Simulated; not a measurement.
# Bromine, solid Br2 (Cmce) under r²SCAN: how the Fermi-Dirac smearing moves the result

Aim: find which Fermi-Dirac smearing width is enough for energy and pressure. The geometry was relaxed under r²SCAN beforehand and stays fixed; 7 values are run, from 0.01 to 1.0 eV. Wanted are the values from which on the energy stays within 10 and 1 meV/atom, and the pressure within 0.5 GPa, of the narrowest run. Other settings stay, but some runs also write fields, which adds up to half to their time. Spin polarisation is left out.

Method: DFT r²SCAN, plane waves with PAW, scalar-relativistic.

### Step 1. The structure to begin with

The structure is orthorhombic, space group Cmce (No. 64). Conventional cell: a = 7.112 Å, b = 4.255 Å, c = 8.770 Å, α = 90.00°, β = 90.00°, γ = 90.00°. Br (site symmetry m) has 1 Br at 2.35 Å as nearest neighbours.

As a file:

```
Br
1.0
     3.55615   -2.12746    0.00000
     3.55615    2.12746    0.00000
     0.00000    0.00000    8.76998
Br
4
Direct
  0.86082 0.13918 0.11578
  0.63918 0.36082 0.61578
  0.13918 0.86082 0.88422
  0.36082 0.63918 0.38422
```

### Step 2. Width 0.01 eV

The run at 0.01 eV.

input.yaml reads:

```yaml
crystal:
  lattice:
    - [3.5561452287, -2.1274589715, 0.0]
    - [3.5561452287, 2.1274589715, 0.0]
    - [0.0, 0.0, 8.7699810166]
  atoms:
    - { symbol: Br, position: [0.8608174711, 0.1391825289, 0.1157818195] }
    - { symbol: Br, position: [0.6391825289, 0.3608174711, 0.6157818195] }
    - { symbol: Br, position: [0.1391825289, 0.8608174711, 0.8842181805] }
    - { symbol: Br, position: [0.3608174711, 0.6391825289, 0.3842181805] }
hamiltonian:
  xc: r2scan
  pseudopotentials:
    kind: paw
    paw:
      Br: "pseudopotentials/Br.paw"
basis:
  ecutwfc: 500
  fft_grid_basis: typed
kpoints:
  mp_grid: { grid: [9, 9, 4], shift: [0, 0, 0] }
magnetization:
  spin_polarized: false
scf:
  occupations: { method: fermi_dirac, width: 0.01 }
  lower_state_search: "off"
output:
  stress: true
  write_density: true
  write_potential: true
  elf: true
  volumetric_format: npy
```

Command:

```sh
$ dft run input.yaml --threads 2 --pin off --max-ram 5120MiB --backend cpu --events-out ev --progress --plain --runs-dir out
```

What it wrote (excerpt; [...] marks lines left out):

```text
Warning: RAYON_NUM_THREADS=2 ignored (pool sized by the plan → 2); use --threads N
[...]
Pseudopotentials: kind: paw
Pseudopotential: Br, paw, valence charge 7, recommended cutoff 500 eV (meta_gga), <dir>
Functional definition: r2SCAN
[...]
Crystal: 4 atoms, lattice volume = 132.700 Å³
Basis set: ecut = 500 eV, 3373 PW (Γ), exchange–correlation on 128×128×256 points (64 copies of the dense FFT grid, shifted against one another)
Bands: 18, of which v1, the nominal top of the filled ones, is band 14 counted from 1 (13 counted from 0)
Symmetry: 8 space group operations
Space group: Cmce (ITA 64), of the structure as read, at distance tolerance 5.1e-5 Å
k-points: 75 of 324
[...]
SCF iter   1: F=-11171.432079 eV  HF=-11171.421309 eV  |F-HF|=1.08e-2  |Δ(HF+E_count)|=         —  Δρ=2.79e-3  dr2=7.03e-3  dr2_τ=3.05e-2  ethr=1.77e-3  ⟨swp⟩=7.0  Hψ=8315  notcnv=0
[...]
SCF iter   6: F=-11171.434222 eV  HF=-11171.434222 eV  |F-HF|=3.37e-9  |Δ(HF+E_count)|=   7.01e-8  Δρ=1.66e-6  dr2=6.10e-9  dr2_τ=6.43e-10  ethr=3.00e-10  ⟨swp⟩=7.0  Hψ=10126  notcnv=0
[...]
SCF converged after 6 iterations
Free energy (F): -11171.434222 eV
[...]
E sigma→0 (E₀):  -11171.434222 eV
Fermi energy:    2.295156 eV
[...]
--- Stress (GPa, compression-positive) ---
       -0.011199       0.000000       0.000000
        0.000000      -0.032001       0.000000
        0.000000       0.000000      -0.011810
  P = ⅓ Tr σ = -0.0183 GPa (-0.183 kbar)
--- Band table (eV; the first three rows and the last of 75) ---
  k-point 0: bands = ["-14.9956", "-14.4852", "-12.4807", "-11.4565", "-3.7711", "-2.3132", "-0.7558", "-0.5353", "-0.5156", "-0.2105", "0.2347", "0.9890", "1.1033", "1.4605", "3.1433", "4.1614", "7.8995", "8.5709"]
[...]
```

Run time: 13 s. Hardware: 2 threads of Arm Neoverse V2, shared host; peak memory 0.71 GiB.

### Step 3. Width 0.03 eV

The run at 0.03 eV.

input.yaml: that of step 2 with these lines changed.

```diff
@@ -24,3 +24,3 @@
 scf:
-  occupations: { method: fermi_dirac, width: 0.01 }
+  occupations: { method: fermi_dirac, width: 0.03 }
   lower_state_search: "off"
@@ -28,5 +28 @@
   stress: true
-  write_density: true
-  write_potential: true
-  elf: true
-  volumetric_format: npy
```

Command:

```sh
$ dft run input.yaml --threads 2 --pin off --max-ram 5120MiB --backend cpu --events-out ev --progress --plain --runs-dir out
```

What it wrote (excerpt; [...] marks lines left out):

```text
Warning: RAYON_NUM_THREADS=2 ignored (pool sized by the plan → 2); use --threads N
[...]
Pseudopotentials: kind: paw
Pseudopotential: Br, paw, valence charge 7, recommended cutoff 500 eV (meta_gga), <dir>
Functional definition: r2SCAN
[...]
Crystal: 4 atoms, lattice volume = 132.700 Å³
Basis set: ecut = 500 eV, 3373 PW (Γ), exchange–correlation on 128×128×256 points (64 copies of the dense FFT grid, shifted against one another)
Bands: 18, of which v1, the nominal top of the filled ones, is band 14 counted from 1 (13 counted from 0)
Symmetry: 8 space group operations
Space group: Cmce (ITA 64), of the structure as read, at distance tolerance 5.1e-5 Å
k-points: 75 of 324
[...]
SCF iter   1: F=-11171.432074 eV  HF=-11171.421305 eV  |F-HF|=1.08e-2  |Δ(HF+E_count)|=         —  Δρ=2.79e-3  dr2=7.03e-3  dr2_τ=3.05e-2  ethr=1.77e-3  ⟨swp⟩=6.7  Hψ=8248  notcnv=0
[...]
SCF iter   6: F=-11171.434222 eV  HF=-11171.434222 eV  |F-HF|=3.38e-9  |Δ(HF+E_count)|=   7.06e-8  Δρ=1.66e-6  dr2=6.11e-9  dr2_τ=6.42e-10  ethr=3.02e-10  ⟨swp⟩=3.0  Hψ=6124  notcnv=0
[...]
SCF converged after 6 iterations
Free energy (F): -11171.434222 eV
[...]
E sigma→0 (E₀):  -11171.434222 eV
Fermi energy:    2.282622 eV
[...]
--- Stress (GPa, compression-positive) ---
       -0.011204       0.000000       0.000000
        0.000000      -0.032002       0.000000
        0.000000       0.000000      -0.011807
  P = ⅓ Tr σ = -0.0183 GPa (-0.183 kbar)
```

It took 9.6 s on 2 threads of Arm Neoverse V2, shared host; peak memory 0.71 GiB.

### Step 4. Width 0.1 eV

The run at 0.1 eV.

input.yaml: that of step 3 with these lines changed.

```diff
@@ -24,3 +24,3 @@
 scf:
-  occupations: { method: fermi_dirac, width: 0.03 }
+  occupations: { method: fermi_dirac, width: 0.1 }
   lower_state_search: "off"
```

Command:

```sh
$ dft run input.yaml --threads 2 --pin off --max-ram 5120MiB --backend cpu --events-out ev --progress --plain --runs-dir out
```

What it wrote (excerpt; [...] marks lines left out):

```text
Warning: RAYON_NUM_THREADS=2 ignored (pool sized by the plan → 2); use --threads N
[...]
Pseudopotentials: kind: paw
Pseudopotential: Br, paw, valence charge 7, recommended cutoff 500 eV (meta_gga), <dir>
Functional definition: r2SCAN
[...]
Crystal: 4 atoms, lattice volume = 132.700 Å³
Basis set: ecut = 500 eV, 3373 PW (Γ), exchange–correlation on 128×128×256 points (64 copies of the dense FFT grid, shifted against one another)
Bands: 18, of which v1, the nominal top of the filled ones, is band 14 counted from 1 (13 counted from 0)
Symmetry: 8 space group operations
Space group: Cmce (ITA 64), of the structure as read, at distance tolerance 5.1e-5 Å
k-points: 75 of 324
[...]
SCF iter   1: F=-11171.431862 eV  HF=-11171.421105 eV  |F-HF|=1.08e-2  |Δ(HF+E_count)|=         —  Δρ=2.79e-3  dr2=7.05e-3  dr2_τ=3.05e-2  ethr=1.77e-3  ⟨swp⟩=6.3  Hψ=8086  notcnv=0
[...]
SCF iter   6: F=-11171.434233 eV  HF=-11171.434233 eV  |F-HF|=3.85e-9  |Δ(HF+E_count)|=   8.16e-8  Δρ=1.70e-6  dr2=6.11e-9  dr2_τ=5.94e-10  ethr=3.38e-10  ⟨swp⟩=3.0  Hψ=6153  notcnv=0
[...]
SCF converged after 6 iterations
Free energy (F): -11171.434233 eV
[...]
E sigma→0 (E₀):  -11171.434176 eV
Entropy (-TS):   -0.000114 eV (-0.029 meV/atom)
Fermi energy:    2.303808 eV
[...]
--- Stress (GPa, compression-positive) ---
       -0.011226       0.000000       0.000000
        0.000000      -0.031951       0.000000
        0.000000       0.000000      -0.011269
  P = ⅓ Tr σ = -0.0181 GPa (-0.181 kbar)
```

It took 9.8 s on 2 threads of Arm Neoverse V2, shared host; peak memory 0.71 GiB.

### Step 5. Width 0.2 eV

The run at 0.2 eV.

input.yaml: that of step 4 with these lines changed.

```diff
@@ -24,3 +24,3 @@
 scf:
-  occupations: { method: fermi_dirac, width: 0.1 }
+  occupations: { method: fermi_dirac, width: 0.2 }
   lower_state_search: "off"
@@ -28 +28,5 @@
   stress: true
+  write_density: true
+  write_potential: true
+  elf: true
+  volumetric_format: npy
```

Command:

```sh
$ dft run input.yaml --threads 2 --pin off --max-ram 5120MiB --backend cpu --events-out ev --progress --plain --runs-dir out
```

What it wrote (excerpt; [...] marks lines left out):

```text
Warning: RAYON_NUM_THREADS=2 ignored (pool sized by the plan → 2); use --threads N
band count auto-derived: 19 (N_el = 28.0; filled up to band 14; 18 by the electrons, moments and atoms)
[...]
Pseudopotentials: kind: paw
Pseudopotential: Br, paw, valence charge 7, recommended cutoff 500 eV (meta_gga), <dir>
Functional definition: r2SCAN
[...]
Crystal: 4 atoms, lattice volume = 132.700 Å³
Basis set: ecut = 500 eV, 3373 PW (Γ), exchange–correlation on 128×128×256 points (64 copies of the dense FFT grid, shifted against one another)
Bands: 19, of which v1, the nominal top of the filled ones, is band 14 counted from 1 (13 counted from 0)
Symmetry: 8 space group operations
Space group: Cmce (ITA 64), of the structure as read, at distance tolerance 5.1e-5 Å
k-points: 75 of 324
[...]
SCF iter   1: F=-11171.435676 eV  HF=-11171.424854 eV  |F-HF|=1.08e-2  |Δ(HF+E_count)|=         —  Δρ=2.69e-3  dr2=6.51e-3  dr2_τ=3.02e-2  ethr=1.77e-3  ⟨swp⟩=5.7  Hψ=8083  notcnv=0
[...]
SCF iter   6: F=-11171.438129 eV  HF=-11171.438129 eV  |F-HF|=3.14e-9  |Δ(HF+E_count)|=   9.64e-8  Δρ=1.58e-6  dr2=4.63e-9  dr2_τ=6.01e-10  ethr=3.57e-10  ⟨swp⟩=11.0  Hψ=12186  notcnv=0
[...]
SCF converged after 6 iterations
Free energy (F): -11171.438129 eV
[...]
E sigma→0 (E₀):  -11171.425270 eV
Entropy (-TS):   -0.025717 eV (-6.429 meV/atom)
Fermi energy:    2.350370 eV
[...]
--- Stress (GPa, compression-positive) ---
       -0.015858       0.000000       0.000000
        0.000000      -0.008857       0.000000
        0.000000       0.000000       0.087605
  P = ⅓ Tr σ = 0.0210 GPa (0.210 kbar)
--- Band table (eV; the first three rows and the last of 75) ---
  k-point 0: bands = ["-14.9947", "-14.4842", "-12.4804", "-11.4562", "-3.7695", "-2.3116", "-0.7550", "-0.5347", "-0.5160", "-0.2108", "0.2350", "0.9893", "1.1027", "1.4598", "3.1444", "4.1625", "7.8991", "8.5711", "9.1419"]
[...]
```

Wall time 13 s (2 threads of Arm Neoverse V2, shared host); peak memory 0.72 GiB.

### Step 6. Width 0.3 eV

The run at 0.3 eV.

input.yaml: that of step 5 with these lines changed.

```diff
@@ -24,3 +24,3 @@
 scf:
-  occupations: { method: fermi_dirac, width: 0.2 }
+  occupations: { method: fermi_dirac, width: 0.3 }
   lower_state_search: "off"
@@ -28,5 +28 @@
   stress: true
-  write_density: true
-  write_potential: true
-  elf: true
-  volumetric_format: npy
```

Command:

```sh
$ dft run input.yaml --threads 2 --pin off --max-ram 5120MiB --backend cpu --events-out ev --progress --plain --runs-dir out
```

What it wrote (excerpt; [...] marks lines left out):

```text
Warning: RAYON_NUM_THREADS=2 ignored (pool sized by the plan → 2); use --threads N
band count auto-derived: 20 (N_el = 28.0; filled up to band 14; 18 by the electrons, moments and atoms)
[...]
Pseudopotentials: kind: paw
Pseudopotential: Br, paw, valence charge 7, recommended cutoff 500 eV (meta_gga), <dir>
Functional definition: r2SCAN
[...]
Crystal: 4 atoms, lattice volume = 132.700 Å³
Basis set: ecut = 500 eV, 3373 PW (Γ), exchange–correlation on 128×128×256 points (64 copies of the dense FFT grid, shifted against one another)
Bands: 20, of which v1, the nominal top of the filled ones, is band 14 counted from 1 (13 counted from 0)
Symmetry: 8 space group operations
Space group: Cmce (ITA 64), of the structure as read, at distance tolerance 5.1e-5 Å
k-points: 75 of 324
[...]
SCF iter   1: F=-11171.472296 eV  HF=-11171.461276 eV  |F-HF|=1.10e-2  |Δ(HF+E_count)|=         —  Δρ=2.12e-3  dr2=3.97e-3  dr2_τ=2.91e-2  ethr=1.77e-3  ⟨swp⟩=5.7  Hψ=8291  notcnv=0
[...]
SCF iter   6: F=-11171.474164 eV  HF=-11171.474164 eV  |F-HF|=2.92e-9  |Δ(HF+E_count)|=   8.26e-8  Δρ=1.48e-6  dr2=4.00e-9  dr2_τ=7.16e-10  ethr=3.18e-10  ⟨swp⟩=3.1  Hψ=6509  notcnv=0
[...]
SCF converged after 6 iterations
Free energy (F): -11171.474164 eV
[...]
E sigma→0 (E₀):  -11171.375003 eV
Entropy (-TS):   -0.198322 eV (-49.581 meV/atom)
Fermi energy:    2.392001 eV
[...]
--- Stress (GPa, compression-positive) ---
       -0.040309       0.000000       0.000000
        0.000000       0.173918       0.000000
        0.000000       0.000000       0.658014
  P = ⅓ Tr σ = 0.2639 GPa (2.639 kbar)
```

Run time: 11 s. Hardware: 2 threads of Arm Neoverse V2, shared host; peak memory 0.72 GiB.

### Step 7. Width 0.6 eV

The run at 0.6 eV.

input.yaml: that of step 6 with these lines changed.

```diff
@@ -24,3 +24,3 @@
 scf:
-  occupations: { method: fermi_dirac, width: 0.3 }
+  occupations: { method: fermi_dirac, width: 0.6 }
   lower_state_search: "off"
```

Command:

```sh
$ dft run input.yaml --threads 2 --pin off --max-ram 5120MiB --backend cpu --events-out ev --progress --plain --runs-dir out
```

What it wrote (excerpt; [...] marks lines left out):

```text
Warning: RAYON_NUM_THREADS=2 ignored (pool sized by the plan → 2); use --threads N
band count auto-derived: 25 (N_el = 28.0; filled up to band 14; 18 by the electrons, moments and atoms)
[...]
Pseudopotentials: kind: paw
Pseudopotential: Br, paw, valence charge 7, recommended cutoff 500 eV (meta_gga), <dir>
Functional definition: r2SCAN
[...]
Crystal: 4 atoms, lattice volume = 132.700 Å³
Basis set: ecut = 500 eV, 3373 PW (Γ), exchange–correlation on 128×128×256 points (64 copies of the dense FFT grid, shifted against one another)
Bands: 25, of which v1, the nominal top of the filled ones, is band 14 counted from 1 (13 counted from 0)
Symmetry: 8 space group operations
Space group: Cmce (ITA 64), of the structure as read, at distance tolerance 5.1e-5 Å
k-points: 75 of 324
[...]
SCF iter   1: F=-11172.054544 eV  HF=-11172.058525 eV  |F-HF|=3.98e-3  |Δ(HF+E_count)|=         —  Δρ=5.91e-3  dr2=3.15e-2  dr2_τ=2.15e-2  ethr=1.77e-3  ⟨swp⟩=6.2  Hψ=10069  notcnv=0
[...]
SCF iter   6: F=-11172.060003 eV  HF=-11172.060003 eV  |F-HF|=1.45e-8  |Δ(HF+E_count)|=   5.10e-7  Δρ=3.20e-6  dr2=1.54e-8  dr2_τ=1.81e-9  ethr=3.57e-10  ⟨swp⟩=5.0  Hψ=6726  notcnv=0
[...]
SCF converged after 6 iterations
Free energy (F): -11172.060003 eV
[...]
E sigma→0 (E₀):  -11171.074473 eV
Entropy (-TS):   -1.971060 eV (-492.765 meV/atom)
Fermi energy:    2.551973 eV
[...]
--- Stress (GPa, compression-positive) ---
       -0.172404       0.000000       0.000000
        0.000000       2.014951       0.000000
        0.000000       0.000000       5.155388
  P = ⅓ Tr σ = 2.3326 GPa (23.326 kbar)
```

Wall time 12 s (2 threads of Arm Neoverse V2, shared host); peak memory 0.74 GiB.

### Step 8. Width 1.0 eV

The run at 1.0 eV.

input.yaml: that of step 7 with these lines changed.

```diff
@@ -24,3 +24,3 @@
 scf:
-  occupations: { method: fermi_dirac, width: 0.6 }
+  occupations: { method: fermi_dirac, width: 1.0 }
   lower_state_search: "off"
@@ -28 +28,5 @@
   stress: true
+  write_density: true
+  write_potential: true
+  elf: true
+  volumetric_format: npy
```

Command:

```sh
$ dft run input.yaml --threads 2 --pin off --max-ram 5120MiB --backend cpu --events-out ev --progress --plain --runs-dir out
```

What it wrote (excerpt; [...] marks lines left out):

```text
Warning: RAYON_NUM_THREADS=2 ignored (pool sized by the plan → 2); use --threads N
band count auto-derived: 35 (N_el = 28.0; filled up to band 14; 18 by the electrons, moments and atoms)
[...]
Pseudopotentials: kind: paw
Pseudopotential: Br, paw, valence charge 7, recommended cutoff 500 eV (meta_gga), <dir>
Functional definition: r2SCAN
[...]
Crystal: 4 atoms, lattice volume = 132.700 Å³
Basis set: ecut = 500 eV, 3373 PW (Γ), exchange–correlation on 128×128×256 points (64 copies of the dense FFT grid, shifted against one another)
Bands: 35, of which v1, the nominal top of the filled ones, is band 14 counted from 1 (13 counted from 0)
Symmetry: 8 space group operations
Space group: Cmce (ITA 64), of the structure as read, at distance tolerance 5.1e-5 Å
k-points: 75 of 324
[...]
SCF iter   1: F=-11173.942755 eV  HF=-11174.013315 eV  |F-HF|=7.06e-2  |Δ(HF+E_count)|=         —  Δρ=1.53e-2  dr2=2.08e-1  dr2_τ=1.45e-2  ethr=1.77e-3  ⟨swp⟩=5.6  Hψ=12890  notcnv=0
[...]
SCF iter   7: F=-11173.968646 eV  HF=-11173.968646 eV  |F-HF|=2.22e-8  |Δ(HF+E_count)|=   5.71e-7  Δρ=4.42e-6  dr2=3.56e-8  dr2_τ=1.03e-9  ethr=3.57e-10  ⟨swp⟩=12.9  Hψ=19887  notcnv=0
[...]
SCF converged after 7 iterations
Free energy (F): -11173.968646 eV
[...]
E sigma→0 (E₀):  -11170.931162 eV
Entropy (-TS):   -6.074970 eV (-1518.742 meV/atom)
Fermi energy:    2.871480 eV
[...]
--- Stress (GPa, compression-positive) ---
       -0.265791       0.000000       0.000000
        0.000000       5.351738       0.000000
        0.000000       0.000000      12.648007
  P = ⅓ Tr σ = 5.9113 GPa (59.113 kbar)
--- Band table (eV; the first three rows and the last of 75) ---
[...]
```

It took 23 s on 2 threads of Arm Neoverse V2, shared host; peak memory 0.79 GiB.

### Step 9. All values side by side

Energies count from the run at 0.01 eV.

```tsv
smearing (eV)	F (meV/atom)	E(σ → 0) (meV/atom)	P (GPa)	SCF cycles	CPU time
0.01	0.00	0.00	-0.02	6	25 s
0.03	0.00	0.00	-0.02	6	19 s
0.1	0.00	0.01	-0.02	6	19 s
0.2	-0.98	2.24	0.02	6	27 s
0.3	-9.99	14.80	0.26	6	21 s
0.6	-156.45	89.94	2.33	6	23 s
1.0	-633.61	125.77	5.91	7	45 s
```

### Step 10. What came out

```
                                  quantity         value
energy stays within 10 meV/atom of 0.01 eV  up to 0.2 eV
            energy stays within 1 meV/atom  up to 0.1 eV
             pressure stays within 0.5 GPa  up to 0.3 eV
                       pressure at 0.01 eV     -0.02 GPa
```

What this shows: The far end, 1.0 eV, lies +125.8 meV/atom and +5.9 GPa from the yardstick. Over the range F shifts by -633.6 meV/atom, while E(σ → 0) shifts by +125.8. While the width stays far under the gap, it changes nothing. The cell taken over is 4 % larger than the measured one (31.89 Å³/atom, COD).
